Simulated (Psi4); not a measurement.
# B3LYP/cc-pVDZ run of C2ClF3 (chlorotrifluoroethylene)

What is the vertical singlet–triplet gap of C2ClF3 (chlorotrifluoroethylene) at B3LYP/cc-pVDZ? 

The results are computed with Psi4 1.11.

**1. Starting point**

C2ClF3: 6 atoms, total charge 0, spin state singlet. As SMILES, `FC(F)=C(F)Cl`. The shape is that of a PBE0-D4/def2-TZVP optimisation.

Bond lengths: F1–C2 1.308 Å, C2–F3 1.307 Å, C2–C4 1.324 Å, C4–F5 1.324 Å, C4–Cl6 1.693 Å. Angles: F1–C2–F3 112.6°, F1–C2–C4 123.3°, F3–C2–C4 124.1°, C2–C4–F5 120.3°, C2–C4–Cl6 123.9°, F5–C4–Cl6 115.8°.

**2. The energy at B3LYP/cc-pVDZ**

The input, job.in:

```
memory 2200 mb

molecule mol {
  0 1
  F      0.754980    -1.638860     0.121480
  C     -0.084770    -0.642210     0.238150
  F     -1.171340    -0.974840     0.883330
  C      0.149100     0.567290    -0.247440
  F      1.278540     0.821980    -0.890380
  Cl    -0.926530     1.866650    -0.105120
  units angstrom
  symmetry c1
}

set globals {
  basis                cc-pVDZ
  puream               true
  e_convergence        1e-09
  d_convergence        1e-08
  scf_type             pk
  dft_radial_points    99
  dft_spherical_points 590
}

E, wfn = energy('b3lyp', return_wfn=True)
```

The run is started by

```bash
$ psi4 -i job.in -o job.out -n 1
```

job.out, cut to the lines that bear on the results:

```text
[...]
  Running in c1 symmetry.
[...]
  Nuclear repulsion =  295.745276287558966
[...]
  Multiplicity = 1
[...]
  Nalpha       = 28
  Nbeta        = 28
[...]
    Number of basis functions: 88
[...]
   @RKS iter   1:  -835.85368855768343    4.78674e-02   4.28699e-03 ADIIS/DIIS
[...]
   @RKS iter  12:  -835.91113559113160   -2.27374e-13   8.39577e-09 DIIS
[...]
    Orbital Energies [Eh]
    ---------------------
    Doubly Occupied:
       1A   -101.578871     2A    -24.759468     3A    -24.757566
       4A    -24.743502     5A    -10.370532     6A    -10.333054
       7A     -9.497912     8A     -7.260819     9A     -7.250355
      10A     -7.250222    11A     -1.318159    12A     -1.270309
      13A     -1.257225    14A     -0.911524    15A     -0.787458
      16A     -0.656606    17A     -0.608657    18A     -0.595458
      19A     -0.553688    20A     -0.523964    21A     -0.493580
      22A     -0.477625    23A     -0.465537    24A     -0.447390
      25A     -0.422382    26A     -0.374904    27A     -0.352621
      28A     -0.254653
[...]
  @RKS Final Energy:  -835.91113559113160
   => Energetics <=
    Nuclear Repulsion Energy =            295.7452762875589656
    One-Electron Energy =               -1743.4764474698486083
    Two-Electron Energy =                 668.7569538453335554
    DFT Exchange-Correlation Energy =     -56.9369182541754100
    Empirical Dispersion Energy =           0.0000000000000000
    VV10 Nonlocal Energy =                  0.0000000000000000
    Total Energy =                       -835.9111355911315968
[...]
 Multipole Moments:
 ------------------------------------------------------------------------------------
     Multipole            Electronic (a.u.)      Nuclear  (a.u.)        Total (a.u.)
 ------------------------------------------------------------------------------------
 L = 1.  Multiply by 2.5417464519 to convert [e a0] to [Debye]
 Dipole X            :          0.3376295           -0.4576464           -0.1200169
 Dipole Y            :         -0.9530963            0.9612407            0.0081444
 Dipole Z            :          0.1214235           -0.0638291            0.0575944
 Magnitude           :                                                    0.1333698
[...]
```

Run time: 13 s. Hardware: 1 thread of Intel Xeon 6975P-C (Granite Rapids), shared host; peak memory 1.1 GiB.

**3. The triplet: energy and forces at UB3LYP/cc-pVDZ**

The input, c2clf3.xyz:

```xyz
6
C2ClF3
F      0.754980    -1.638860     0.121480
C     -0.084770    -0.642210     0.238150
F     -1.171340    -0.974840     0.883330
C      0.149100     0.567290    -0.247440
F      1.278540     0.821980    -0.890380
Cl    -0.926530     1.866650    -0.105120
```

The input, run.py:

```python
import numpy as np
from ase.calculators.psi4 import Psi4
from ase.io import read

atoms = read('c2clf3.xyz')
calc = Psi4(atoms=atoms, method='b3lyp', basis='cc-pVDZ', memory='2200MB', num_threads=1, charge=0, multiplicity=3, label='calc', reference='uks')
calc.psi4.set_options({'puream': True, 'e_convergence': 1e-09, 'd_convergence': 1e-08, 'scf_type': 'pk', 'dft_radial_points': 99, 'dft_spherical_points': 590, 'maxiter': 100})
atoms.calc = calc

forces = atoms.get_forces()
print(f'energy: {atoms.get_potential_energy():.6f} eV')
print('forces / eV A^-1')
print(np.round(forces, 5))
```

The run is started by

```bash
$ python run.py
```

calc.dat, cut to the lines that bear on the results:

```text
[...]
  Running in c1 symmetry.
[...]
  Nuclear repulsion =  295.745276287558966
[...]
  Multiplicity = 3
[...]
  Nalpha       = 29
  Nbeta        = 27
[...]
    Number of basis functions: 88
[...]
   @UKS iter   1:  -835.66007410004602    2.41482e-01   4.65148e-03 DIIS/ADIIS
[...]
   @UKS iter  16:  -835.74620520928306   -3.41061e-12   5.53528e-09 DIIS
[...]
   @S^2 Observed:                2.006287272E+00
[...]
  @UKS Final Energy:  -835.74620520928306
   => Energetics <=
    Nuclear Repulsion Energy =            295.7452762875589656
    One-Electron Energy =               -1743.4337326135848798
    Two-Electron Energy =                 668.9211048746915367
    DFT Exchange-Correlation Energy =     -56.9788537579485848
    Empirical Dispersion Energy =           0.0000000000000000
    VV10 Nonlocal Energy =                  0.0000000000000000
    Total Energy =                       -835.7462052092830618
  UHF NO Occupations:
  HONO-2 :   27  A 1.9989133
  HONO-1 :   28  A 1.0000000
[...]
 Multipole Moments:
 ------------------------------------------------------------------------------------
     Multipole            Electronic (a.u.)      Nuclear  (a.u.)        Total (a.u.)
 ------------------------------------------------------------------------------------
 L = 1.  Multiply by 2.5417464519 to convert [e a0] to [Debye]
 Dipole X            :          0.3574261           -0.4576464           -0.1002203
 Dipole Y            :         -0.7694919            0.9612407            0.1917488
 Dipole Z            :          0.0554947           -0.0638291           -0.0083344
 Magnitude           :                                                    0.2165207
[...]
  -Total Gradient:
     Atom            X                  Y                   Z
    ------   -----------------  -----------------  -----------------
       1       -0.022620761947     0.013967231725     0.007080365358
       2        0.031933550539     0.180767610194    -0.071071679633
       3        0.024918143646    -0.001914893660    -0.011888495533
       4       -0.025769028736    -0.197253814888     0.072976267360
       5       -0.013276503008     0.005332760366     0.005024914878
       6        0.004798752458    -0.000880701258    -0.002118971521
[...]
```

Standard output:

```text
energy: -22741.812608 eV
forces / eV A^-1
[[ 1.16321 -0.71822 -0.36409]
 [-1.64209 -9.29544  3.65465]
 [-1.28134  0.09847  0.61133]
 [ 1.3251  10.1432  -3.75259]
 [ 0.68271 -0.27422 -0.25839]
 [-0.24676  0.04529  0.10896]]
```

It took 36 s on 1 thread of Intel Xeon 6975P-C (Granite Rapids), shared host; peak memory 1.2 GiB.

**4. What came out**

At B3LYP/cc-pVDZ:

```
                                        quantity          value
                           singlet: total energy  -835.91114 Eh
                          singlet: dipole moment         0.34 D
                            singlet: HOMO energy       -6.93 eV
                            singlet: LUMO energy        0.35 eV
                          singlet: HOMO–LUMO gap        7.28 eV
                           triplet: total energy  -835.74621 Eh
                          triplet: dipole moment         0.55 D
     triplet: HOMO energy (highest over α and β)       -2.45 eV
                                   triplet: ⟨S²⟩          2.006
               triplet: largest force on an atom    10.896 eV/Å
vertical energy of the triplet above the singlet       4.488 eV
```

What this shows: At this shape the triplet lies 4.49 eV (433 kJ/mol) above the singlet.
